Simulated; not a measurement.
**Reading a saddle point**

A first-order saddle point of CH$_{4}$FNOS, closed shell, PBE0-D4/def2-TZVP, with one imaginary mode of 1110i cm⁻¹:

```
atom    x (Å)    y (Å)    z (Å)
  H1  -1.8461  -0.1977   0.5077
  S2  -1.2080   1.0680  -0.0261
  C3   0.2664   0.1822  -0.1193
  N4   1.3637   0.7878  -0.5672
  O5   0.3618  -1.0347   0.2216
  H6  -0.6719  -1.3887   0.5789
  F7  -1.8286  -1.4335   0.8735
  H8   1.3405   1.7501  -0.8494
  H9   2.2222   0.2665  -0.6197
```

Basis: def2-TZVPP and def2-QZVPP; cores frozen in the correlated methods. Extrapolation: Hartree–Fock as exp(−7.88 √X), correlation as X^−2.97.

Which contacts change along the imaginary mode, and what lies on either side? (Judge from chemistry; the calculation decides.)

The calculation gives: The step is CH₃NOS ([NH2][C]([O])[SH]) + HF → CH₃NOS ([NH2][C]([OH])[S]) + HF, with the molecules in contact on both sides. Shortening one way: H1–F7, O5–H6; lengthening the same way: H1–S2, H6–F7.
| pair | one side (Å) | saddle (Å) | other side (Å) |
| --- | --- | --- | --- |
| H1–F7 | 2.04 | 1.29 | 0.97 |
| O5–H6 | 1.56 | 1.15 | 0.98 |
| H1–S2 | 1.35 | 1.51 | 1.98 |
| H6–F7 | 0.96 | 1.19 | 1.68 |

Which side is lower, and how far does the saddle lie above each? (Judge from chemistry; the value comes from the calculation.)

The calculation gives: The side with H1–S2, H6–F7 short is lower by 0.64 kcal/mol; the saddle lies 11.26 kcal/mol above it and 10.62 kcal/mol above the other (CCSD(T) at an estimated basis limit (MP2 extrapolated from triple and quadruple zeta, plus CCSD(T) − MP2 in triple zeta); electronic energies).

The T1 diagnostic stays at or below 0.016.

Labels in which every atom is bracketed show which atoms are joined, not bond orders.

For scale, one of the runs: CCSD(T)/def2-TZVPP, 222 basis functions, launched by `dft run in.yaml --threads 4 --pin off --events-out ev --progress --plain --max-ram 9574MiB`. The run took 2.4 min on 4 CPU threads of an Arm Neoverse V1 (shared host), with 3.7 GiB of host memory at its peak.
